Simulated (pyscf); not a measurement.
Elementary routes open to •C≡CH + water (H₂O) in the gas phase (doublet surface):
A. HC≡C–OH + H atom (H•) (H–O broken; C–O formed)
B. H₂C=C•–OH (H–O broken; C–O, C–H formed)

Optimised with ωB97X-D3(BJ)/def2-SVP in PySCF. MP2 and CC: frozen core, UHF for open shells. ΔMP2 is the change of the MP2 total energy from the triple- to the quadruple-zeta basis.

Question: Rank the routes by free-energy barrier at 900 K, lowest first, for CCSD(T)/def2-TZVPP + ΔMP2(QZVPP) energies (ideal gas, 1 atm, RRHO with modes under 100 cm⁻¹ raised to 100, one conformer, R ln 2 for rigid chiral ones).

Answer: B (210.8 kJ/mol), A (224.1 kJ/mol)

Route B is the fastest of these, ahead of the next by 13.2 kJ/mol. The most stable products are those of B (ΔG = -94.1 kJ/mol), so kinetics and thermodynamics agree. At 298 K B is still the fastest. A: On the reactant side the descent ends in a complex, 26.7 kJ/mol under the separated species and 131.9 kJ/mol under the saddle at ωB97X-D3(BJ)/def2-TZVP. B: On the reactant side the descent ends in a complex, 26.7 kJ/mol under the separated species and 98.4 kJ/mol under the saddle at ωB97X-D3(BJ)/def2-TZVP. Only these routes are compared; each barrier is that of the saddle found, and lower ones may exist. The CCSD(T) − MP2 part came from the unnamed code, without density fitting, on the same reference. An open-shell T1 diagnostic exceeds 0.045. A UHF reference is spin-contaminated (<S²> up to 1.15), which harms MP2 most. C₂H has a Π state close over its Σ ground state, and the state reached was not checked.
